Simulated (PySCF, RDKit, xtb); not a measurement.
# Solving AlHSO, step by step, part 3 of 3

Task: start from the formula AlHSO, draw up candidate structures, narrow them down in stages, and characterise the one that lies lowest at 400 K.

xtb, the unnamed code and PySCF; isolated molecules. Earlier steps stand in the parts before.

### Step 19. What came out

The summary covers parts 1 to 3.

```
                                           quantity                                                                                                                 value
                             lowest structure found                                                                                                [OH][Al+][S-], singlet
                                      next finalist                                                                     [O-][Al+][SH], singlet, 27.0 kcal/mol higher in G
          share at equilibrium, among the finalists                                                                                                               100.0 %
                                             funnel  17 starts, 8 minima at GFN2-xTB from these starts (11 with those found later), 6 screening runs, 3 relaxed, 2 ranked
         lowest excitation (TD-CAM-B3LYP/def2-SVPD)                                                                                                   3.43 eV (f = 0.028)
       strongest of the states computed, same level                                                                                                   7.06 eV (f = 0.066)
lowest triplet excitation, same level, Tamm-Dancoff                                                                                                               3.00 eV
```

What this shows: The lowest structure found is `[OH][Al+][S-]`. The margin of 27.0 kcal/mol over the next finalist is beyond the usual error of the last level; it says nothing of structures that weren't ranked. GFN2-xTB, HF/STO-3G, r2SCAN-D4/def2-SVP, PBE-D3(BJ)/def2-SVP, HF/def2-TZVP and MP2/def2-TZVP already put its bonding pattern lowest among the structures in one piece. A large T1 diagnostic among the finalists warns that one reference determinant may not suffice. It concerns: the finalist [O-][Al+][SH] (singlet). Lowest found is not proven lowest: the search is finite, and each finalist counts with one conformer.

Wall times with 4 atoms in the input, where recorded: PySCF (23 runs), 0.81 to 90 s each. They ran on 2 threads of Intel Xeon Platinum 8259CL (Skylake/Cascade Lake). The hosts were shared with other jobs, which can slow a run.
